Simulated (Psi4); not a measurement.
**BSiH5 (BH2(SiH3)) at MP4(SDQ)/jun-cc-pV(D+d)Z (density fitting)**

What is the energy change on altering one bond length of BSiH5 (BH2(SiH3)) at MP4(SDQ)/jun-cc-pV(D+d)Z (density fitting)? 

The calculation is run with Psi4 1.11.

## 1. The molecule

BSiH5: 7 atoms, total charge 0, spin state singlet. SMILES: `[H]B([H])[SiH3]`. The coordinates come from a GFN2-xTB relaxation.

Bond lengths: B1–Si4 1.956 Å, B1–H2 1.170 Å, B1–H3 1.170 Å, Si4–H5 1.472 Å, Si4–H6 1.472 Å, Si4–H7 1.474 Å. Angles: B1–Si4–H5 115.1°, B1–Si4–H6 115.2°, B1–Si4–H7 111.4°, H2–B1–Si4 121.7°, H3–B1–Si4 121.7°, H5–Si4–H6 104.4°, H5–Si4–H7 104.9°, H6–Si4–H7 104.9°, H2–B1–H3 116.6°.

## 2. The energy at MP4(SDQ)/jun-cc-pV(D+d)Z (density fitting)

File bh5si.json:

```json
{
 "schema_name": "qcschema_input",
 "schema_version": 1,
 "molecule": {
  "schema_name": "qcschema_molecule",
  "schema_version": 2,
  "symbols": ["B", "H", "H", "Si", "H", "H", "H"],
  "geometry": [1.1254075, 1.96259396, 0.01126277, 3.33563117, 2.03510276, 0.0517785, 0.07411506, 3.90602611, -0.09070685, -0.71371176, -1.2433831, 0.03477096, -3.23851815, -1.14462601, 1.19617774, 0.56791939, -3.33381703, 1.34750701, -1.15082431, -2.18189668, -2.55079012],
  "molecular_charge": 0,
  "molecular_multiplicity": 1,
  "fix_symmetry": "c1",
  "fix_com": true,
  "fix_orientation": true
 },
 "driver": "energy",
 "model": {
  "method": "mp4(sdq)",
  "basis": "jun-cc-pV(D+d)Z"
 },
 "keywords": {
  "scf_type": "df",
  "freeze_core": true
 }
}
```

The run is started by

```
$ psi4 --qcschema bh5si.json -n 1 --memory 1600MB
```

stdout:

```text
[...]
  Running in c1 symmetry.
[...]
  Nuclear repulsion =   48.520134234401496
[...]
  Multiplicity = 1
[...]
  Nalpha       = 12
  Nbeta        = 12
[...]
    Number of basis functions: 70
[...]
   @DF-RHF iter   1:  -316.43926130132195   -7.62516e-01   2.40945e-03 DIIS/ADIIS
[...]
   @DF-RHF iter  10:  -316.48285349508024   -6.08225e-12   7.13283e-09 DIIS
[...]
    Orbital Energies [Eh]
    ---------------------
    Doubly Occupied:
       1A    -68.753751     2A     -7.618251     3A     -6.107410
       4A     -4.213502     5A     -4.213213     6A     -4.212863
       7A     -0.758283     8A     -0.661705     9A     -0.519062
      10A     -0.476172    11A     -0.460760    12A     -0.432274
[...]
  @DF-RHF Final Energy:  -316.48285349508024
   => Energetics <=
    Nuclear Repulsion Energy =             48.5201342344014961
    One-Electron Energy =                -533.1514817976822087
    Two-Electron Energy =                 168.1484940682005060
    Total Energy =                       -316.4828534950802350
[...]
 Multipole Moments:
 ------------------------------------------------------------------------------------
     Multipole            Electronic (a.u.)      Nuclear  (a.u.)        Total (a.u.)
 ------------------------------------------------------------------------------------
 L = 1.  Multiply by 2.5417464519 to convert [e a0] to [Debye]
 Dipole X            :          4.9354546           -4.7766040            0.1588506
 Dipole Y            :          8.5898615           -8.3136045            0.2762570
 Dipole Z            :         -0.4877267            0.4970736            0.0093469
 Magnitude           :                                                    0.3188084
[...]
      * MP2 total energy:                   -316.672748780655
[...]
      * MP3 total energy:                   -316.710530127720
[...]
```

The result, in JSON:

```text
{
 "driver": "energy",
 "model": {
  "method": "mp4(sdq)",
  "basis": "jun-cc-pV(D+d)Z"
 },
 "success": true,
 "return_result": -316.71740290937464,
 "properties": {
  "calcinfo_nbasis": 70,
  "calcinfo_nmo": 70,
  "calcinfo_nalpha": 12,
  "calcinfo_nbeta": 12,
  "calcinfo_natom": 7,
  "nuclear_repulsion_energy": 48.520134234401496,
  "return_energy": -316.71740290937464,
  "scf_one_electron_energy": -533.1514817976822,
  "scf_two_electron_energy": 168.1484940682005,
  "scf_dipole_moment": [0.1588505853819253, 0.27625702133031105, 0.009346906116043996],
  "scf_total_energy": -316.48285349508024,
  "scf_iterations": 10,
  "mp2_same_spin_correlation_energy": -0.025382556556766085,
  "mp2_opposite_spin_correlation_energy": -0.16451272901754696,
  "mp2_singles_energy": 0.0,
  "mp2_doubles_energy": -0.18989528557431304,
  "mp2_correlation_energy": -0.18989528557431304,
  "mp2_total_energy": -316.67274878065456
 }
}
```

Run time: 6 s. Hardware: 1 thread of Intel Xeon Platinum 8375C at 2.90GHz (Ice Lake), shared host; peak memory 0.43 GiB.

## 3. The distorted shape, same level

File job.inp:

```
memory 1600 MB

molecule molecule1 {
  0 1
  B      2.13532060     1.92309113    -0.45329616
  H      4.34554428     1.99559992    -0.41278044
  H      1.08402816     3.86652327    -0.55526579
  Si     0.29620134    -1.28288593    -0.42978797
  H     -3.23851815    -1.14462601     1.19617774
  H      1.57783250    -3.37331987     0.88294808
  H     -0.14091121    -2.22139952    -3.01534905
  units bohr
  symmetry c1
  no_reorient
  no_com
}

set basis jun-cc-pV(D+d)Z
set scf_type df
set freeze_core true

energy("mp4(sdq)")
print_variables()
```

The run is started by

```
$ psi4 -i job.inp -o job.out -n 1
```

job.out:

```text
[...]
  Running in c1 symmetry.
[...]
  Nuclear repulsion =   46.840870472038652
[...]
  Multiplicity = 1
[...]
  Nalpha       = 12
  Nbeta        = 12
[...]
    Number of basis functions: 70
[...]
   @DF-RHF iter   1:  -316.37478821419649   -8.71103e-01   2.57782e-03 DIIS/ADIIS
[...]
   @DF-RHF iter  11:  -316.42764650598633   -3.86535e-12   5.20670e-09 DIIS
[...]
    Orbital Energies [Eh]
    ---------------------
    Doubly Occupied:
       1A    -68.798319     2A     -7.630757     3A     -6.144637
       4A     -4.250664     5A     -4.250290     6A     -4.249990
       7A     -0.760459     8A     -0.659351     9A     -0.524556
      10A     -0.486155    11A     -0.448674    12A     -0.387266
[...]
  @DF-RHF Final Energy:  -316.42764650598633
   => Energetics <=
    Nuclear Repulsion Energy =             46.8408704720386524
    One-Electron Energy =                -529.3547982465584028
    Two-Electron Energy =                 166.0862812685334404
    Total Energy =                       -316.4276465059863312
[...]
 Multipole Moments:
 ------------------------------------------------------------------------------------
     Multipole            Electronic (a.u.)      Nuclear  (a.u.)        Total (a.u.)
 ------------------------------------------------------------------------------------
 L = 1.  Multiply by 2.5417464519 to convert [e a0] to [Debye]
 Dipole X            :        -17.8238176           18.4513973            0.6275797
 Dipole Y            :          9.4987624           -9.2221696            0.2765928
 Dipole Z            :          9.9862460          -10.1877818           -0.2015359
 Magnitude           :                                                    0.7148263
[...]
      * MP2 total energy:                   -316.619300297403
[...]
      * MP3 total energy:                   -316.658139578368
[...]
```

Wall time 5.1 s (1 thread of Intel Xeon Platinum 8375C at 2.90GHz (Ice Lake), shared host); peak memory 0.43 GiB.

## 4. Results

At MP4(SDQ)/jun-cc-pV(D+d)Z (density fitting), 6 core orbitals frozen:

| quantity | value |
| --- | --- |
| first shape: total energy | -316.71740 Eh |
| first shape: HOMO energy (Hartree–Fock orbitals) | -11.76 eV |
| first shape: LUMO energy (Hartree–Fock orbitals) | 0.67 eV |
| first shape: HOMO–LUMO gap (Hartree–Fock orbitals) | 12.43 eV |
| first shape: correlation energy (6 core orbitals frozen) | -234.5 mEh |
| distorted shape: total energy | -316.66604 Eh |
| distorted shape: HOMO energy (Hartree–Fock orbitals) | -10.54 eV |
| distorted shape: LUMO energy (Hartree–Fock orbitals) | 0.45 eV |
| distorted shape: HOMO–LUMO gap (Hartree–Fock orbitals) | 10.99 eV |
| distorted shape: correlation energy (6 core orbitals frozen) | -238.4 mEh |
| energy change with the Si4–H5 bond stretched from 1.472 to 2.060 Å | 1.398 eV |

What this shows: With the Si4–H5 bond stretched from 1.472 to 2.060 Å the energy rises by 1.40 eV (135 kJ/mol). The first shape isn't relaxed at this level, so the change isn't measured from a minimum.
